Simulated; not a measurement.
The input (input.yaml):

```yaml
crystal:
  periodic: [false, false, false]
  atoms:
    - { symbol: B, position_ang: [0.0, 0.0, 0.0] }
    - { symbol: H, position_ang: [0.0, 0.0, 1.54] }
    - { symbol: C, position_ang: [1.3856, 0.0, -0.8] }
    - { symbol: H, position_ang: [1.7152, -1.0462, -0.9702] }
    - { symbol: H, position_ang: [1.2491, 0.508, -1.7774] }
    - { symbol: H, position_ang: [2.1552, 0.5381, -0.2082] }
    - { symbol: H, position_ang: [-1.0305, 0.0, -0.595] }
    - { symbol: S, position_ang: [0.0982, 2.076, 0.6906] }
    - { symbol: H, position_ang: [0.6507, 2.1151, 1.9763] }
    - { symbol: H, position_ang: [0.0413, 0.8741, 1.6662] }
basis:
  gaussian: { orbitals: cc-pVDZ }
hamiltonian:
  xc: r2scanh
  dispersion: d4
relax:
  f_tol: 0.15
  max_steps: 25
  restrain:
    - { distance: [0, 7], at: 3.09, k: 30.0 }
    - { distance: [9, 1], at: 1.86, k: 30.0 }
    - { distance: [0, 1], at: 1.19, k: 30.0 }
    - { distance: [9, 7], at: 1.4, k: 30.0 }
output:
  orbitals: {}
```

Launched with:

```bash
$ dft run input.yaml --threads 2 --pin off --max-ram 3072MiB --backend cpu --events-out ev --progress --plain --runs-dir out
```

Hardware: 2 threads of Arm Neoverse V1, with other jobs on the host.

Q: Roughly how long does this run take, and how much memory?

A: 31 s, with a peak of 0.17 GiB, for 11 ionic steps.
